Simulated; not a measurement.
LuBrO:
Space group P4/nmm, origin choice 1 (No. 129); a = 3.748 Å, b = 3.748 Å, c = 8.436 Å, α = 90.00°, β = 90.00°, γ = 90.00°

```
atom  site  symmetry       x       y       z
----  ----  --------  ------  ------  ------
Lu      2c       4mm  0.0000  0.5000  0.3689
Br      2c       4mm  0.5000  0.0000  0.1743
O       2b      -4m2  0.5000  0.5000  0.5000
```

Relaxed with DFT-r²SCAN+D4 with PAW potentials. Indices refer to the conventional cell of P4/nmm, a = b = 3.748 Å, c = 8.436 Å, α = β = γ = 90.00°.

Q: Simulate the powder diffraction pattern (Cu Kα, λ = 1.54184 Å; lines above 1 %) up to 2θ = 90°.

A: Simulated powder pattern, Cu Kα, λ = 1.54184 Å (kinematic, ideal powder, no thermal factors, no anomalous dispersion; the 30 strongest lines at most, above 1 %, up to 2θ = 90°):

```json
[
 {"2θ (°)": "10.49", "d (Å)": "8.436", "I/Imax (%)": "54", "hkl": "(001)"},
 {"2θ (°)": "21.06", "d (Å)": "4.218", "I/Imax (%)": "2.3", "hkl": "(002)"},
 {"2θ (°)": "26.01", "d (Å)": "3.425", "I/Imax (%)": "8.5", "hkl": "(101)"},
 {"2θ (°)": "31.94", "d (Å)": "2.802", "I/Imax (%)": "100", "hkl": "(102)"},
 {"2θ (°)": "33.82", "d (Å)": "2.650", "I/Imax (%)": "43", "hkl": "(110)"},
 {"2θ (°)": "35.50", "d (Å)": "2.529", "I/Imax (%)": "5.6", "hkl": "(111)"},
 {"2θ (°)": "40.09", "d (Å)": "2.249", "I/Imax (%)": "14", "hkl": "(103)"},
 {"2θ (°)": "40.18", "d (Å)": "2.244", "I/Imax (%)": "5.4", "hkl": "(112)"},
 {"2θ (°)": "42.88", "d (Å)": "2.109", "I/Imax (%)": "6.6", "hkl": "(004)"},
 {"2θ (°)": "47.12", "d (Å)": "1.929", "I/Imax (%)": "3.3", "hkl": "(113)"},
 {"2θ (°)": "48.58", "d (Å)": "1.874", "I/Imax (%)": "20", "hkl": "(200)"},
 {"2θ (°)": "49.60", "d (Å)": "1.838", "I/Imax (%)": "5.3", "hkl": "(104)"},
 {"2θ (°)": "49.84", "d (Å)": "1.829", "I/Imax (%)": "4.8", "hkl": "(201)"},
 {"2θ (°)": "54.38", "d (Å)": "1.687", "I/Imax (%)": "1.9", "hkl": "(005)"},
 {"2θ (°)": "55.70", "d (Å)": "1.650", "I/Imax (%)": "17", "hkl": "(114)"},
 {"2θ (°)": "55.93", "d (Å)": "1.644", "I/Imax (%)": "2.5", "hkl": "(211)"},
 {"2θ (°)": "59.33", "d (Å)": "1.558", "I/Imax (%)": "35", "hkl": "(212)"},
 {"2θ (°)": "60.14", "d (Å)": "1.539", "I/Imax (%)": "2.3", "hkl": "(105)"},
 {"2θ (°)": "64.75", "d (Å)": "1.440", "I/Imax (%)": "6.8", "hkl": "(213)"},
 {"2θ (°)": "65.59", "d (Å)": "1.423", "I/Imax (%)": "6.1", "hkl": "(115)"},
 {"2θ (°)": "66.78", "d (Å)": "1.401", "I/Imax (%)": "7.5", "hkl": "(204)"},
 {"2θ (°)": "71.15", "d (Å)": "1.325", "I/Imax (%)": "6.3", "hkl": "(220)"},
 {"2θ (°)": "71.69", "d (Å)": "1.316", "I/Imax (%)": "3.9", "hkl": "(106)"},
 {"2θ (°)": "71.96", "d (Å)": "1.312", "I/Imax (%)": "3.5", "hkl": "(214)"},
 {"2θ (°)": "75.88", "d (Å)": "1.254", "I/Imax (%)": "3.0", "hkl": "(205)"},
 {"2θ (°)": "80.11", "d (Å)": "1.198", "I/Imax (%)": "7.4", "hkl": "(302)"},
 {"2θ (°)": "80.83", "d (Å)": "1.189", "I/Imax (%)": "2.0", "hkl": "(215)"},
 {"2θ (°)": "81.15", "d (Å)": "1.185", "I/Imax (%)": "7.5", "hkl": "(310)"},
 {"2θ (°)": "84.43", "d (Å)": "1.147", "I/Imax (%)": "3.1", "hkl": "(107)"},
 {"2θ (°)": "86.80", "d (Å)": "1.122", "I/Imax (%)": "3.9", "hkl": "(224)"}
]
```

A phase with this formula and space group has been measured at room temperature (as given in COD 2214421: Acta Crystallographica Section E 63, i156 (2007)). The cell was relaxed with r²SCAN+D4 under the symmetry of its start; whether a distortion lowers the energy is not shown. Spin–orbit coupling is left out wherever it is not named.

Potentials: the later of the program's two PAW sets.
